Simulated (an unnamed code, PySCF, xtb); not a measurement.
Noncovalent pair: CH2O (SMILES C=O) (first 4 atoms) with CH2O (SMILES C=O); geometry from B3LYP-D3(BJ)/def2-TZVP, rigid monomers moved along the line of their centres of mass till C1···O6 is 3.08 Å.
(charge 0, multiplicity 1):
```xyz
8

C      0.434    -0.154    -0.140
O     -0.145     0.898    -0.222
H     -0.100    -1.121    -0.140
H      1.536    -0.216    -0.081
C     -0.066     0.544     3.262
O      0.501    -0.462     2.927
H     -0.230     0.784     4.328
H     -0.444     1.268     2.518
```

Counterpoise-corrected where a basis set is named; no monomer relaxation.

Cores are frozen in the correlated methods. Rows in 6-31G* carry no dispersion term and start afresh at each structure (6-31G* with six Cartesian d functions). MP2/6-31G* freezes PySCF's default core.

Codes used: the unnamed code with Gaussian orbitals; PySCF for 6-31G* rows, the dispersion terms; xtb for the GFN methods. Values without a source in brackets are computed.

Task: One of these levels gives -16.4 kJ/mol for the interaction energy. Which?
A) r2SCAN-D4/def2-TZVPPD
B) MP2/aug-cc-pVDZ
C) MP2/6-31G*
D) GFN2-xTB

Result: A, r2SCAN-D4/def2-TZVPPD. The others give -11.8 (GFN2-xTB), -10.1 (MP2/6-31G*), -13.8 (MP2/aug-cc-pVDZ)
